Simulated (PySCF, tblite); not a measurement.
# BH₄O−: changes of charge

What do calculations give for the changes of charge of BH₄O− (`[BH3-]O`)?

Programs: tblite 0.8.0 and PySCF 2.14.0, with routines of our own; each step states its level. All values are computed. Atoms count from 0.

### 1 The system as given

6 atoms, charge -1, multiplicity 1; geometry from: start built from the parent or by distance geometry.

### 2 Optimising the geometry with GFN2-xTB

Job settings and geometry (Å):

```
{"job": {"kind": "relax", "xc": "GFN2-xTB", "basis": "xTB"}, "charge": -1, "multiplicity": 1}
B     -0.391700    -0.008400    -0.013500
O      0.939800    -0.431400    -0.422200
H     -0.400200     1.162400    -0.230900
H     -1.173700    -0.603700    -0.690600
H     -0.518000    -0.232100     1.161100
H      1.550100     0.117300     0.152800
```

The run is started by

```
OMP_NUM_THREADS=1 python redox_run.py task.json out
```

This one command runs all jobs of the session in turn.

Standard output:

```text
step      E/eV     max force
  0    -205.11409    2.604
  1    -205.22696    1.023
  2    -205.27049    0.612
  3    -205.29503    0.260
  4    -205.29879    0.250
  5    -205.30589    0.201
  6    -205.30980    0.250
  7    -205.31266    0.213
  8    -205.31398    0.106
  9    -205.31483    0.110
 10    -205.31542    0.082
 11    -205.31583    0.070
 12    -205.31605    0.039
 13    -205.31614    0.024
 14    -205.31617    0.017
 15    -205.31619    0.020
 16    -205.31622    0.016
 17    -205.31623    0.008
```

Relaxation path:

| step | energy from step 0 (eV) | largest force (eV/Å) |
| --- | --- | --- |
| 0 | 0.0000 | 2.6045 |
| 1 | -0.1129 | 1.0235 |
| 2 | -0.1564 | 0.6117 |
| 3 | -0.1809 | 0.2597 |
| 4 | -0.1847 | 0.2502 |
| 5 | -0.1918 | 0.2011 |
| 6 | -0.1957 | 0.2501 |
| 7 | -0.1986 | 0.2130 |
| 8 | -0.1999 | 0.1058 |
| 9 | -0.2007 | 0.1102 |
| 10 | -0.2013 | 0.0823 |
| 11 | -0.2017 | 0.0698 |
| 12 | -0.2020 | 0.0390 |
| 13 | -0.2020 | 0.0238 |
| 14 | -0.2021 | 0.0173 |
| 15 | -0.2021 | 0.0199 |
| 16 | -0.2021 | 0.0157 |
| 17 | -0.2021 | 0.0083 |

Close pairs (by a distance rule), those that changed most:

| bond | before (Å) | after (Å) | change (Å) |
| --- | --- | --- | --- |
| B0–H2 | 1.191 | 1.245 | +0.054 |
| B0–O1 | 1.456 | 1.506 | +0.051 |
| O1–H5 | 1.002 | 0.957 | -0.045 |
| B0–H4 | 1.202 | 1.246 | +0.043 |
| B0–H3 | 1.193 | 1.218 | +0.025 |

The next job starts from the end point, and lists it.

### 3 Infrared spectrum with GFN2-xTB

Job settings and geometry (Å):

```
{"job": {"kind": "ir", "xc": "GFN2-xTB", "basis": "xTB"}, "charge": -1, "multiplicity": 1}
B     -0.367391     0.000950    -0.020020
O      1.012070    -0.455481    -0.416778
H     -0.499953     1.223756    -0.213946
H     -1.175160    -0.612135    -0.694892
H     -0.576814    -0.218648     1.188000
H      1.613494     0.065538     0.114487
```

Standard output:

```text
mode    cm-1     km/mol
  1     314.7     91.48
  2     744.5    126.73
  3     845.6     28.87
  4     943.0    151.31
  5    1112.1    133.10
  6    1190.0    469.11
  7    1241.9    199.96
  8    1258.8    212.92
  9    1882.0    828.89
 10    1994.9    554.72
 11    2209.0    375.54
 12    3649.6     29.13
ZPE 103.992  H(298)-E 115.694  G(298)-E 43.695 kJ/mol  S 241.49 J/(mol K)
```

The strongest bands and the atoms that carry them (share of the mass-weighted mode):

| cm⁻¹ | km/mol | atoms |
| --- | --- | --- |
| 943 | 151.3 | H4 37 %, H2 36 %, B0 19 % |
| 1112 | 133.1 | H5 55 %, H3 18 %, B0 12 % |
| 1190 | 469.1 | H2 30 %, H4 29 %, H3 26 %, B0 14 % |
| 1242 | 200.0 | H3 53 %, H2 21 %, H4 19 % |
| 1259 | 212.9 | H4 43 %, H2 41 % |
| 1882 | 828.9 | H4 47 %, H2 45 % |
| 1995 | 554.7 | H2 44 %, H4 42 % |
| 2209 | 375.5 | H3 85 % |

### 4 Optimising the geometry at PBE0-D3(BJ)/ma-def2-SVP

Settings changed since step 3:

```diff
@@ -1,2 +1,2 @@
-{"job": {"kind": "ir", "xc": "GFN2-xTB", "basis": "xTB"}, "charge": -1, "multiplicity": 1}
+{"job": {"xc": "PBE0", "basis": "ma-def2-SVP", "d3": "d3bj", "grid": 1, "kind": "geom"}, "charge": -1, "multiplicity": 1}
 B     -0.367391     0.000950    -0.020020
```

Standard output:

```text
step   0  E = -102.31974703  max force = 0.011875
step   1  E = -102.32060302  max force = 0.003445
step   2  E = -102.32063575  max force = 0.000672
step   3  E = -102.32063700  max force = 0.000082
optimisation converged
```

Run time: 2 s. Hardware: 1 thread of Intel Xeon 6975P-C, shared host.

Along the way:

| step | energy from step 0 (eV) | largest force component (eV/Å) |
| --- | --- | --- |
| 0 | 0.0000 | 0.6106 |
| 1 | -0.0233 | 0.1771 |
| 2 | -0.0242 | 0.0346 |
| 3 | -0.0242 | 0.0042 |

Distances of close pairs at the start and the end, largest changes first:

| bond | before (Å) | after (Å) | change (Å) |
| --- | --- | --- | --- |
| B0–H3 | 1.218 | 1.252 | +0.033 |
| B0–H2 | 1.245 | 1.269 | +0.023 |
| B0–H4 | 1.246 | 1.269 | +0.023 |
| B0–O1 | 1.506 | 1.501 | -0.006 |
| O1–H5 | 0.957 | 0.958 | +0.001 |

The end geometry stands in the next job.

| at the end point | value |
| --- | --- |
| point group (found at 0.08 Å tolerance) | Cs |
| rotational constants (GHz, main isotopes) | 101.3, 22.237, 21.495 |

### 5 Harmonic vibrations (BH4O−): PBE0-D3(BJ)/ma-def2-SVP

Job settings and geometry (Å):

```
{"job": {"xc": "PBE0", "basis": "ma-def2-SVP", "d3": "d3bj", "grid": 2, "kind": "hessian"}, "charge": -1, "multiplicity": 1}
B     -0.354477     0.000452    -0.022595
O      1.021866    -0.445920    -0.420628
H     -0.519587     1.243541    -0.213863
H     -1.196808    -0.622591    -0.707142
H     -0.586426    -0.224567     1.204087
H      1.643564     0.048546     0.115206
```

Standard output:

```text
coarse grid: 4656 points
cycle   1  E = -102.1764340521  dE = -9.783e-02  |g| = 7.025e-01  |ddm| = 2.064e+00
cycle   2  E = -101.9860882944  dE =  1.903e-01  |g| = 1.215e+00  |ddm| = 1.778e+00
cycle   3  E = -102.2987952837  dE = -3.127e-01  |g| = 8.257e-02  |ddm| = 1.067e+00
cycle   4  E = -102.3003964289  dE = -1.601e-03  |g| = 3.220e-02  |ddm| = 1.106e-01
cycle   5  E = -102.3007173180  dE = -3.209e-04  |g| = 3.671e-03  |ddm| = 3.816e-02
cycle   6  E = -102.3007207933  dE = -3.475e-06  |g| = 3.924e-04  |ddm| = 4.198e-03
final grid: 43904 points
cycle   7  E = -102.3206000866  dE = -1.191e-05  |g| = 4.384e-03  |ddm| = 1.438e-02
cycle   8  E = -102.3205958244  dE =  4.262e-06  |g| = 6.489e-03  |ddm| = 7.152e-03
cycle   9  E = -102.3206037641  dE = -7.940e-06  |g| = 4.676e-04  |ddm| = 4.364e-03
cycle  10  E = -102.3206038200  dE = -5.585e-08  |g| = 7.932e-05  |ddm| = 5.526e-04
cycle  11  E = -102.3206038222  dE = -2.275e-09  |g| = 1.079e-05  |ddm| = 1.184e-04
cycle  12  E = -102.3206038223  dE = -4.769e-11  |g| = 1.116e-06  |ddm| = 2.234e-05
converged SCF energy = -102.3206038223

mode    cm-1
  1     251.6
  2     830.1
  3     882.2
  4     940.6
  5    1111.7
  6    1125.2
  7    1143.9
  8    1178.3
  9    2122.6
 10    2164.5
 11    2272.3
 12    3937.0
ZPE 107.424  H(298)-E 119.295  G(298)-E 46.838 kJ/mol  S 243.02 J/(mol K)
```

It took 12 s on 1 thread of Intel Xeon 6975P-C, shared host; peak memory 0.68 GiB.

Zero-point energy 107.42 kJ/mol (xTB gave 103.99).

### 6 Single point (BH4O−): PBE0-D3(BJ)/ma-def2-TZVP

Geometry: PBE0-D3(BJ)/ma-def2-SVP.

Job settings and geometry (Å):

```
{"job": {"kind": "sp", "xc": "PBE0", "basis": "ma-def2-TZVP", "d3": "d3bj", "grid": 2}, "charge": -1, "multiplicity": 1}
B     -0.354477     0.000452    -0.022595
O      1.021866    -0.445920    -0.420628
H     -0.519587     1.243541    -0.213863
H     -1.196808    -0.622591    -0.707142
H     -0.586426    -0.224567     1.204087
H      1.643564     0.048546     0.115206
```

Standard output:

```text
coarse grid: 4656 points
cycle   1  E = -102.2982197845  dE = -7.811e-02  |g| = 7.693e-01  |ddm| = 1.464e+00
cycle   2  E = -102.0111833259  dE =  2.870e-01  |g| = 1.428e+00  |ddm| = 1.793e+00
cycle   3  E = -102.4348083299  dE = -4.236e-01  |g| = 9.903e-02  |ddm| = 1.239e+00
cycle   4  E = -102.4366416434  dE = -1.833e-03  |g| = 4.782e-02  |ddm| = 1.003e-01
cycle   5  E = -102.4372937285  dE = -6.521e-04  |g| = 5.674e-03  |ddm| = 4.470e-02
cycle   6  E = -102.4373018265  dE = -8.098e-06  |g| = 7.916e-04  |ddm| = 4.876e-03
final grid: 43904 points
cycle   7  E = -102.4352315275  dE = -2.358e-05  |g| = 5.109e-03  |ddm| = 2.102e-02
cycle   8  E = -102.4352267136  dE =  4.814e-06  |g| = 7.247e-03  |ddm| = 5.875e-03
cycle   9  E = -102.4352357747  dE = -9.061e-06  |g| = 7.499e-04  |ddm| = 3.907e-03
cycle  10  E = -102.4352358877  dE = -1.130e-07  |g| = 1.676e-04  |ddm| = 6.550e-04
cycle  11  E = -102.4352358966  dE = -8.938e-09  |g| = 1.574e-05  |ddm| = 1.639e-04
converged SCF energy = -102.4352358966
```

Wall time 1.4 s (1 thread of Intel Xeon 6975P-C, shared host).

The fields below are evaluated on a grid from the run's orbitals.

Frontier orbitals at PBE0/ma-def2-TZVP, with the share of their density that lies nearest to each atom:

| orbital | energy (eV) | lies on |
| --- | --- | --- |
| HOMO | -0.81 | O1 36 %; H2, H4 about 25 % each; B0 7 % |
| LUMO | 3.67 | H5 49 %; H2, H4 about 20 % each; O1 8 % |

ELF in a plane through or near 4 of the atoms.

Values, 10 rows by 14 columns:
```
0.00 0.00 0.00 0.00 0.00 0.00 0.00 0.00 0.00 0.00 0.00 0.00 0.00 0.00
0.00 0.00 0.00 0.00 0.00 0.00 0.00 0.00 0.00 0.00 0.00 0.00 0.00 0.00
0.00 0.00 0.00 0.00 0.00 0.00 0.03 0.06 0.06 0.02 0.00 0.00 0.00 0.00
0.00 0.00 0.00 0.16 0.20 0.02 0.12 0.33 0.31 0.08 0.01 0.00 0.00 0.00
0.00 0.00 0.14 0.74 0.93 0.57 0.21 0.38 0.47 0.16 0.02 0.00 0.00 0.00
0.00 0.00 0.06 0.55 0.91 0.74 0.85 0.55 0.23 0.70 0.45 0.09 0.00 0.00
0.00 0.00 0.02 0.22 0.74 0.64 0.72 0.31 0.99 1.00 0.99 0.72 0.00 0.00
0.00 0.00 0.01 0.20 0.60 0.72 0.20 0.07 0.98 1.00 0.99 0.58 0.00 0.00
0.00 0.00 0.00 0.02 0.09 0.10 0.01 0.01 0.61 0.87 0.48 0.03 0.00 0.00
0.00 0.00 0.00 0.00 0.00 0.00 0.00 0.00 0.00 0.01 0.00 0.00 0.00 0.00
```
The map spans 8.5 Å across and 7.1 Å up, centred on the molecule. Atoms in the plane (x, y in Å): B0 (0.4, 0.0), O1 (-1.0, -0.6), H3 (1.2, -1.0), H5 (-1.6, 0.2).

log10 of the density (e/Å³) in the same plane.

Values, 10 rows by 14 columns:
```
-4.0 -4.0 -4.0 -4.0 -4.0 -4.0 -3.8 -3.7 -3.7 -3.9 -4.0 -4.0 -4.0 -4.0
-4.0 -4.0 -4.0 -4.0 -4.0 -3.5 -3.0 -2.8 -2.8 -3.1 -3.4 -3.9 -4.0 -4.0
-4.0 -4.0 -4.0 -3.5 -3.2 -2.8 -2.2 -1.9 -1.9 -2.2 -2.8 -3.4 -4.0 -4.0
-4.0 -4.0 -3.0 -2.3 -1.9 -1.8 -1.4 -1.0 -1.0 -1.5 -2.2 -3.0 -3.9 -4.0
-4.0 -3.5 -2.2 -1.3 -0.5 -0.6 -0.7 -0.3 -0.3 -1.0 -1.8 -2.6 -3.6 -4.0
-4.0 -3.3 -2.1 -0.9  0.1  0.6  0.2  1.0  0.3 -0.6 -1.3 -2.2 -3.2 -3.7
-4.0 -3.4 -2.2 -1.2 -0.1  0.8  0.1 -0.5  0.0  0.0 -1.0 -1.9 -3.0 -3.5
-4.0 -3.6 -2.6 -1.8 -1.1 -0.7 -1.1 -1.3 -0.8 -0.8 -1.4 -2.1 -3.1 -3.6
-4.0 -4.0 -3.2 -2.6 -2.2 -2.1 -2.3 -2.3 -1.9 -1.9 -2.2 -2.7 -3.5 -4.0
-4.0 -4.0 -4.0 -3.6 -3.3 -3.2 -3.4 -3.2 -3.0 -2.9 -3.1 -3.5 -4.0 -4.0
```
The map spans 8.5 Å across and 7.1 Å up, centred on the molecule. Atoms in the plane (x, y in Å): B0 (0.4, 0.0), O1 (-1.0, -0.6), H3 (1.2, -1.0), H5 (-1.6, 0.2).

On the surface of density 0.002 e/bohr³ the electrostatic potential runs from -6.61 V near O1 to -2.80 V near H5.

### 7 Single point (BH₄O radical): PBE0-D3(BJ)/ma-def2-TZVP

Geometry: PBE0-D3(BJ)/ma-def2-SVP, that of another charge or spin state.

Job settings and geometry (Å):

```
{"job": {"kind": "sp", "xc": "PBE0", "basis": "ma-def2-TZVP", "d3": "d3bj", "grid": 2}, "charge": 0, "multiplicity": 2}
B     -0.354477     0.000452    -0.022595
O      1.021866    -0.445920    -0.420628
H     -0.519587     1.243541    -0.213863
H     -1.196808    -0.622591    -0.707142
H     -0.586426    -0.224567     1.204087
H      1.643564     0.048546     0.115206
```

Standard output:

```text
final grid: 43904 points
cycle   1  E = -102.2598796876  dE =  1.455e-02  |g| = 4.012e-01  |ddm| = 4.503e-01
cycle   2  E = -102.0685117485  dE =  1.914e-01  |g| = 7.786e-01  |ddm| = 5.961e-01
cycle   3  E = -102.3161410960  dE = -2.476e-01  |g| = 7.998e-02  |ddm| = 4.554e-01
cycle   4  E = -102.3196663568  dE = -3.525e-03  |g| = 2.120e-02  |ddm| = 6.600e-02
cycle   5  E = -102.3198834222  dE = -2.171e-04  |g| = 9.736e-03  |ddm| = 1.515e-02
cycle   6  E = -102.3199277459  dE = -4.432e-05  |g| = 3.558e-03  |ddm| = 5.895e-03
cycle   7  E = -102.3199359678  dE = -8.222e-06  |g| = 6.863e-04  |ddm| = 4.131e-03
cycle   8  E = -102.3199363260  dE = -3.582e-07  |g| = 3.281e-04  |ddm| = 8.270e-04
cycle   9  E = -102.3199363945  dE = -6.843e-08  |g| = 6.352e-05  |ddm| = 3.659e-04
cycle  10  E = -102.3199363980  dE = -3.558e-09  |g| = 1.401e-05  |ddm| = 1.069e-04
converged SCF energy = -102.3199363980
```

It took 1.4 s on 1 thread of Intel Xeon 6975P-C, shared host.

### 8 Geometry optimisation with GFN2-xTB

This step treats BH₄O radical, labelled `[BH3-][OH+]` (the label fixes atoms and charge, not where charge and spin sit).

Job settings and geometry (Å):

```
{"job": {"kind": "relax", "xc": "GFN2-xTB", "basis": "xTB"}, "charge": 0, "multiplicity": 2}
B     -0.338200    -0.005700    -0.027900
O      1.011100    -0.437300    -0.443600
H     -0.502100     1.235900    -0.210700
H     -1.199300    -0.608000    -0.727700
H     -0.589700    -0.228400     1.215400
H      1.632600     0.046800     0.106400
```

Standard output:

```text
step      E/eV     max force
  0    -198.03748    1.803
  1    -198.15286    1.180
  2    -198.24725    1.306
  3    -198.28313    0.583
  4    -198.30324    0.425
  5    -198.32322    0.566
  6    -198.33176    0.486
  7    -198.34425    0.188
  8    -198.34570    0.117
  9    -198.34646    0.075
 10    -198.34673    0.072
 11    -198.34709    0.045
 12    -198.34719    0.037
 13    -198.34725    0.031
 14    -198.34731    0.028
 15    -198.34738    0.027
 16    -198.34742    0.020
 17    -198.34744    0.010
 18    -198.34744    0.007
```

Step by step:

| step | energy from step 0 (eV) | largest force (eV/Å) |
| --- | --- | --- |
| 0 | 0.0000 | 1.8029 |
| 1 | -0.1154 | 1.1804 |
| 2 | -0.2098 | 1.3058 |
| 3 | -0.2457 | 0.5825 |
| 4 | -0.2658 | 0.4254 |
| 5 | -0.2857 | 0.5660 |
| 6 | -0.2943 | 0.4861 |
| 7 | -0.3068 | 0.1883 |
| 8 | -0.3082 | 0.1168 |
| 9 | -0.3090 | 0.0753 |
| 10 | -0.3093 | 0.0721 |
| 11 | -0.3096 | 0.0448 |
| 12 | -0.3097 | 0.0371 |
| 13 | -0.3098 | 0.0309 |
| 14 | -0.3098 | 0.0284 |
| 15 | -0.3099 | 0.0273 |
| 16 | -0.3099 | 0.0205 |
| 17 | -0.3100 | 0.0100 |
| 18 | -0.3100 | 0.0066 |

Distances of close pairs at the start and the end, largest changes first:

| bond | before (Å) | after (Å) | change (Å) |
| --- | --- | --- | --- |
| B0–H3 | 1.263 | 1.181 | -0.081 |
| B0–O1 | 1.476 | 1.409 | -0.067 |
| B0–H4 | 1.288 | 1.230 | -0.058 |
| B0–H2 | 1.266 | 1.230 | -0.035 |
| O1–H5 | 0.961 | 0.957 | -0.003 |

The next job starts from the end point, and lists it.

### 9 Infrared spectrum with GFN2-xTB

Job settings and geometry (Å):

```
{"job": {"kind": "ir", "xc": "GFN2-xTB", "basis": "xTB"}, "charge": 0, "multiplicity": 2}
B     -0.361028    -0.049223    -0.084559
O      0.957574    -0.418335    -0.417961
H     -0.509952     1.171905    -0.070692
H     -1.149727    -0.633248    -0.742132
H     -0.555478    -0.090247     1.129466
H      1.632988     0.022590     0.097793
```

Standard output:

```text
mode    cm-1     km/mol
  1     243.8     12.75
  2     707.7      0.78
  3     823.8     15.40
  4     902.7     16.57
  5     982.1     79.09
  6    1029.5     17.58
  7    1070.5     70.43
  8    1192.5    115.01
  9    1921.5      7.15
 10    2080.8     78.67
 11    2567.4    162.46
 12    3614.5      3.17
ZPE 102.501  H(298)-E 114.645  G(298)-E 40.447 kJ/mol  S 248.86 J/(mol K)
```

Which atoms move in the most intense modes:

| cm⁻¹ | km/mol | atoms |
| --- | --- | --- |
| 824 | 15.4 | H5 34 %, H3 23 %, H4 17 %, H2 15 % |
| 903 | 16.6 | H3 59 %, H5 19 % |
| 982 | 79.1 | O1 44 %, B0 34 % |
| 1030 | 17.6 | H4 36 %, H2 34 %, B0 16 % |
| 1070 | 70.4 | H5 49 %, B0 18 %, H3 14 % |
| 1192 | 115.0 | H3 43 %, H4 22 %, H2 21 %, B0 12 % |
| 2081 | 78.7 | H4 49 %, H2 46 % |
| 2567 | 162.5 | H3 93 % |

[end of part 1 of 3]
